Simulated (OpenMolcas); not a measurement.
# Si3H8 (trisilane), step by step

Wanted: a single-point energy (HF/ANO-R0), then the excited states (CASSCF(2,2)/ANO-R1), then the vertical excitations (CASPT2(2,2)/ANO-R1) of Si3H8 (trisilane). 

Program for the calculation: OpenMolcas 26.06.

## (1) The molecule

Si3H8: 11 atoms, total charge 0, spin state singlet. As SMILES, `[SiH3][SiH2][SiH3]`. The shape is that of a PBE0-D4/def2-TZVP optimisation.

Bond lengths: Si1–Si2 2.338 Å, Si2–Si3 2.338 Å, Si1–H4 1.488 Å, Si1–H5 1.488 Å, Si1–H6 1.488 Å, Si2–H7 1.490 Å, Si2–H8 1.490 Å, Si3–H9 1.488 Å, Si3–H10 1.488 Å, Si3–H11 1.488 Å. Some angles: Si1–Si2–Si3 110.4°, Si1–Si2–H7 109.6°, Si1–Si2–H8 109.6°, Si3–Si2–H7 109.6°, Si3–Si2–H8 109.6°, Si2–Si1–H4 111.2°, Si2–Si1–H5 109.8°, Si2–Si1–H6 109.8°, Si2–Si3–H9 109.8°, Si2–Si3–H10 109.8°.

## (2) The energy at HF/ANO-R0 (sfX2C) (run 1)

coord.xyz reads:

```xyz
11

Si    -1.292570     1.366730    -0.525270
Si    -0.462570    -0.807300    -0.296320
Si     1.631930    -0.774400     0.742750
H     -2.625850     1.367720    -1.185120
H     -0.354030     2.180440    -1.344070
H     -1.422540     2.000090     0.814640
H     -0.343400    -1.440160    -1.640160
H     -1.410380    -1.620800     0.516390
H      1.515950    -0.154940     2.090430
H      2.583820     0.031780    -0.068050
H      2.179610    -2.149160     0.894770
```

step1.inp reads:

```
&GATEWAY
 COORD=coord.xyz
 BASIS=ANO-R0
 GROUP=NoSym

&SEWARD

&SCF
 PRORBITALS=1 1
```

Run with:

```bash
$ export MOLCAS_MEM=1860
$ pymolcas step1.inp > step1.log
```

Log:

```text
--- Start Module: gateway ---
[...]
--- Stop Module: gateway /rc=_RC_ALL_IS_WELL_ ---
--- Start Module: seward ---
[...]
      Basis functions           35
--- Stop Module: seward /rc=_RC_ALL_IS_WELL_ ---
[...]
--- Start Module: scf ---
[...]
       Convergence after   8 Iterations
[...]
::    Total SCF energy                               -872.4462643920
[...]
      Total spin, S                                     0.0000000000
[...]
      Total electronic charge=   50.000000
      Total            charge=   -0.000000
[...]
      Dipole Moment (debye):
      Origin of the operator (angstrom)=   -0.0361   -0.0630   -0.0231
                   X= -1.5089E-01               Y= -2.6309E-01               Z= -9.6244E-02           Total=  3.1819E-01
      Quadrupole Moment (debye*angstrom):
[...]
--- Stop Module: scf /rc=_RC_ALL_IS_WELL_ ---
[...]
```

Run time: 9.3 s. Hardware: 1 thread of Intel Xeon Platinum 8259CL at 2.50GHz (Skylake/Cascade Lake), shared host; peak memory 0.38 GiB.

## (3) The vertical excitations at CASSCF(2,2)/ANO-R1 (sfX2C, RICD fitting, 3 states averaged) (run 2)

coord.xyz is that of step 2.

step2.inp reads:

```
* H8Si3 CASSCF

&GATEWAY
 Coord=coord.xyz
 Basis=ANO-R0
 Group=NoSym

&SEWARD

&RASSCF
 FileOrb=$CurrDir/step1.ScfOrb
 Spin=1
 Nactel=2 0 0
 Inactive=24
 Ras2=2
 CIRoot=3 3 1
 OrbListing=Nothing
>>> COPY $Project.RunFile RUNFIL1
>>> COPY $Project.RasOrb INPORB

&GATEWAY
 Coord=coord.xyz
 Basis=ANO-R1
 Group=NoSym
 RICD

&SEWARD
>>> COPY $Project.RunFile RUNFIL2

&EXPBAS

&RASSCF
 FileOrb=$Project.ExpOrb
 Spin=1
 Nactel=2 0 0
 Inactive=24
 Ras2=2
 CIRoot=3 3 1
 OrbListing=Nothing
 OrbAppear=Compact
```

Run with:

```bash
$ export MOLCAS_MEM=1860
$ pymolcas step2.inp > step2.log
```

Log:

```text
--- Start Module: gateway ---
[...]
--- Stop Module: gateway /rc=_RC_ALL_IS_WELL_ ---
[...]
      Basis functions           35
[...]
      Number of active orbitals                  2
[...]
      Spin quantum number                      0.0
[...]
      Active orbitals                            2
[...]
      Number of CSFs                             3
[...]
      Number of root(s) required                 3
[...]
      Convergence after 23 iterations
[...]
      printout of CI-coefficients larger than  0.05 for root  1
      energy=    -872.445112
      conf/sym  11     Coeff  Weight
             1  20   0.84213 0.70918
             2  ud   0.52679 0.27750
             3  02   0.11538 0.01331
[...]
      Natural orbitals and occupation numbers for root  1
      sym 1:   1.996535   0.003465
      Natural orbitals and occupation numbers for root  2
      sym 1:   0.999999   1.000001
      Natural orbitals and occupation numbers for root  3
      sym 1:   0.003465   1.996535
      ************************************************************************************************************************
      *                                                    Final results                                                     *
[...]
::    RASSCF root number  1 Total energy:   -872.44511201
::    RASSCF root number  2 Total energy:   -872.10468700
::    RASSCF root number  3 Total energy:   -871.79309313
[...]
      Basis functions           94
[...]
--- Start Module: expbas ---
[...]
--- Stop Module: expbas /rc=_RC_ALL_IS_WELL_ ---
--- Start Module: rasscf ---
[...]
      Convergence after 26 iterations
[...]
      Natural orbitals and occupation numbers for root  1
      sym 1:   1.995147   0.004853
      Natural orbitals and occupation numbers for root  2
      sym 1:   0.999998   1.000002
      Natural orbitals and occupation numbers for root  3
      sym 1:   0.004853   1.995147
      ************************************************************************************************************************
      *                                                    Final results                                                     *
[...]
::    RASSCF root number  1 Total energy:   -873.27664966
::    RASSCF root number  2 Total energy:   -872.96718812
::    RASSCF root number  3 Total energy:   -872.68317608
[...]
      Total electronic charge=   50.000000
      Total            charge=   -0.000000
[...]
      Dipole Moment (debye):
      Origin of the operator (angstrom)=   -0.0361   -0.0630   -0.0231
                   X= -8.1480E-02               Y= -1.4110E-01               Z= -5.0464E-02           Total=  1.7057E-01
      Quadrupole Moment (debye*angstrom):
[...]
```

It took 49 s on 1 thread of Intel Xeon Platinum 8259CL at 2.50GHz (Skylake/Cascade Lake), shared host; peak memory 0.38 GiB.

The roots found:

```csv
excited state,energy (eV)
1,8.421
2,16.149
```

## (4) The excited states at CASPT2(2,2)/ANO-R1 (sfX2C, RICD fitting, ipea shift 0.25 Eh, pt2 variant MS, 3 states averaged) (run 3)

coord.xyz is that of step 3.

step3.inp reads:

```
&GATEWAY
 Coord=coord.xyz
 Basis=ANO-R1
 Group=NoSym
 RICD

&SEWARD

&RASSCF
 FileOrb=$CurrDir/step2.RasOrb
 Spin=1
 Nactel=2 0 0
 Inactive=24
 Ras2=2
 CIRoot=3 3 1
 OrbListing=Nothing
 OrbAppear=Compact

&CASPT2
 Multistate=all
 Imaginary=0.2

&RASSI
 NrOfJobIphs=1 all
 IphNames
 JOBMIX
 EJob
```

Run with:

```bash
$ export MOLCAS_MEM=1860
$ pymolcas step3.inp > step3.log
```

Log:

```text
--- Start Module: gateway ---
[...]
--- Stop Module: gateway /rc=_RC_ALL_IS_WELL_ ---
[...]
      Basis functions           94
[...]
      Number of active orbitals                  2
[...]
      Spin quantum number                      0.0
[...]
      Active orbitals                            2
[...]
      Number of CSFs                             3
[...]
      Number of root(s) required                 3
[...]
      Convergence after  4 iterations
[...]
      printout of CI-coefficients larger than  0.05 for root  1
      energy=    -873.276649
      conf/sym  11     Coeff  Weight
             1  20   0.97391 0.94850
             2  ud  -0.22562 0.05090
[...]
      Natural orbitals and occupation numbers for root  1
      sym 1:   1.995147   0.004853
      Natural orbitals and occupation numbers for root  2
      sym 1:   0.999998   1.000002
      Natural orbitals and occupation numbers for root  3
      sym 1:   0.004853   1.995147
      ************************************************************************************************************************
      *                                                    Final results                                                     *
[...]
::    RASSCF root number  1 Total energy:   -873.27664939
::    RASSCF root number  2 Total energy:   -872.96718803
[...]
      Total electronic charge=   50.000000
      Total            charge=   -0.000000
[...]
      Dipole Moment (debye):
      Origin of the operator (angstrom)=   -0.0361   -0.0630   -0.0231
                   X= -8.1550E-02               Y= -1.4116E-01               Z= -5.0401E-02           Total=  1.7064E-01
      Quadrupole Moment (debye*angstrom):
[...]
--- Start Module: caspt2 ---
[...]
::    MS-CASPT2 Root  3     Total energy:   -873.17515215
[...]
--- Stop Module: caspt2 /rc=_RC_ALL_IS_WELL_ ---
[...]
--- Start Module: rassi ---
[...]
::    RASSI State    1     Total energy:    -873.69309250055085
::    RASSI State    2     Total energy:    -873.41235807875432
::    RASSI State    3     Total energy:    -873.17515215362596
[...]
  SPIN-FREE ENERGIES:
  (Shifted by EMIN (a.u.) =       -873.6930925006)
 SF State       Relative EMIN(au)   Rel lowest level(eV)    D:o, cm**(-1)
     1             0.0000000000        0.0000000000              0.0000
     2             0.2807344218        7.6391727840          61614.0837
     3             0.5179403469       14.0938748326         113674.7667
[...]
--- Stop Module: rassi /rc=_RC_ALL_IS_WELL_ ---
[...]
```

Wall time 41 s (1 thread of Intel Xeon Platinum 8259CL at 2.50GHz (Skylake/Cascade Lake), shared host); peak memory 0.1 GiB.

The roots found:

```csv
excited state,energy (eV),strength
1,7.639,0.7371
2,14.094,0.0000
```

## (5) Results

| quantity | value |
| --- | --- |
| run 1, HF/ANO-R0: total energy | -872.44626 Eh |
| run 1, HF/ANO-R0: dipole moment | 0.32 D |
| run 1, HF/ANO-R0: HOMO energy | -12.85 eV |
| run 1, HF/ANO-R0: LUMO energy | 1.74 eV |
| run 1, HF/ANO-R0: HOMO–LUMO gap | 14.60 eV |
| run 2, CASSCF(2,2)/ANO-R1: energy of the lowest of 3 roots | -873.27665 Eh |
| run 2, CASSCF(2,2)/ANO-R1: dipole moment (CASSCF density) | 0.33 D |
| run 2, CASSCF(2,2)/ANO-R1: lowest excitation energy within this active space | 8.42 eV |
| run 3, CASPT2(2,2)/ANO-R1: energy of the lowest of 3 roots | -873.69309 Eh |
| run 3, CASPT2(2,2)/ANO-R1: dipole moment (CASSCF density) | 0.33 D |
| run 3, CASPT2(2,2)/ANO-R1: lowest excitation energy within this active space | 7.64 eV |

What this shows: The basis has no diffuse functions, so Rydberg states are missing or pushed up, and the true lowest state may lie lower. The brightest of the 2 transitions from the ground state lies at 7.64 eV (162 nm, f = 0.737).
